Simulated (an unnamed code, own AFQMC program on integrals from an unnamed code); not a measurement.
Integrals from the unnamed code, then the random walk in our own AFQMC program.

```yaml
crystal:
  periodic: [false, false, false]
  atoms:
    - {symbol: C, position_ang: [0.769597, -0.723354, 1.804406]}
    - {symbol: N, position_ang: [0.157648, -0.060087, 0.711376]}
    - {symbol: Ta, position_ang: [-0.626502, 0.885520, -0.546796]}
    - {symbol: N, position_ang: [-0.168670, -0.126127, -2.165771]}
    - {symbol: F, position_ang: [0.126440, 2.627775, -0.605876]}
    - {symbol: Cl, position_ang: [-2.937023, 0.894776, -0.180959]}
    - {symbol: H, position_ang: [1.454004, -1.514934, 1.450724]}
    - {symbol: H, position_ang: [0.016818, -1.202073, 2.455256]}
    - {symbol: H, position_ang: [1.360298, -0.025899, 2.424125]}
    - {symbol: H, position_ang: [-0.457915, 0.171416, -3.097085]}
    - {symbol: H, position_ang: [0.370504, -0.984115, -2.228699]}
basis:
  gaussian: {orbitals: def2-SVP}
magnetization: {spin_polarized: true, initial_magnetization: 2}
correlation: {method: ccsd_t, electrons: outside_noble_gas, hamiltonian_folder: ham}
```

```sh
$ dft run in.yaml --threads 1 --pin off --events-out ev --progress --plain --max-ram 16896MiB --backend cuda --devices 0, --max-vram 18GiB
```

Options of the walk:

```
--method phaseless --trial cisd --walkers 400 --populations 10 --least-time 60 --time-step 0.005 --steps-per-block 50 --equilibration-blocks 40 --max-blocks 4000 --target-error 0.00037 --factor-cut 1e-05 --start spin_pure --seed 7504 --release-times 0.24,0.48,0.8,1.2 --release-step 0.04 --release-every 5 --taylor-order 6
```

Times are imaginary, in 1/Eh. The walk had a cap of 318 s. With eight or more populations the least sampling time is a fifth of least-time, and the error comes from their spread. Core potentials past Kr, no spin–orbit coupling.

afqmc prints:

```
orbitals 118  electrons 20 18  factors 1022 of 1293
reference energy -764.74285940 Eh
CCSD correlation -0.93748542 Eh in 32 cycles, weight of the determinant in the CISD state 0.7329
energy of the start -765.678824 Eh
 block  time / (1/Eh)  mean weight  energy / Eh
     1     0.250  0.9979  -765.633923
     2     0.500  0.9991  -765.659365
     3     0.750  0.9991  -765.679300
     4     1.000  1.0002  -765.693504
     5     1.250  1.0004  -765.695826
    10     2.500  0.9995  -765.700736
    31     7.750  0.9990  -765.720727
    56    14.000  1.0011  -765.697260
    81    20.250  1.0005  -765.704385
   106    26.500  0.9984  -765.709539
   131    32.750  1.0011  -765.711985
   156    39.000  0.9986  -765.719137
   181    45.250  1.0001  -765.716554
   196    49.000  1.0009  -765.748274
   206    51.500  0.9995  -765.711789
   221    55.250  1.0001  -765.691650
   226    56.500  1.0009  -765.709369
error from the spread of 10 populations
released: time / (1/Eh)  energy / Eh  error  mean overlap
  0.24  -765.713861  0.002076  0.9998
  0.48  -765.714300  0.001616  0.9983
  0.80  -765.714031  0.001997  1.0019
  1.20  -765.716061  0.002600  0.9689
energy -765.712553 +/- 0.000944 Eh
(rows thinned)
```

The run passed its tests (sampling time, drift between the halves within three errors, error under three times the target), which doesn't prove that it has relaxed, ending at its cap on processor time. The second half of the sampling lies below the first by 1.7 errors of their difference, so the energy may still be moving and its error bar be too small.

Against this walk (error 25.7 meV) on the same determinant: CCSD(T) 124.9 meV higher. The error is statistical and leaves out the bias of the constraint. None of these is a sure reference here. The released energies get too noisy after the second time (errors over twice the walk's own, or jumping) (meV from the phaseless value at times in 1/Eh: -36 ± 56 at 0.24, -48 ± 44 at 0.48, -40 ± 54 at 0.80, -95 ± 71 at 1.20), so they give no level.

Cautions: constraint bias not in the error; error above the target (25.7 against 10.1 meV); no spin-orbit coupling; outer-core shells of the metal frozen; another spin lies lower.

The walk took 5.3 min on 1 × NVIDIA H100 80GB HBM3 with 2 threads of AMD EPYC 7R13 Processor (Zen 3), with other jobs on the host (the card was shared). The log's last line is the phaseless energy.
